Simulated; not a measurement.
System: iodine atom, I (charge 0, doublet).

Basis-set convergence of Hartree-Fock and CCSD(T) correlation energies (hartree) with the program. Cores are frozen in the correlated levels unless marked. UHF or UKS for open shells. Spin-orbit coupling is left out. The frozen core is the preceding noble-gas configuration, with the filled d and f shells of earlier blocks. In def2 rows, elements after Kr have scalar-relativistic effective core potentials.

```csv
basis,functions,E(HF),"E(corr, CCSD(T))"
def2-SVPD,35,-296.65058,-0.09682
def2-TZVPPD,59,-296.65863,-0.13615
def2-QZVPPD,91,-296.65974,-0.15404
```

Extrapolating the two largest sets (X = 3 and 4) as X^-3: E(corr) = (64·(-0.15404) - 27·(-0.13615))/37 = -0.1671 Eh, an estimate of the basis-set limit. The largest set recovers 92.2 % of it, the smallest 57.9 %.
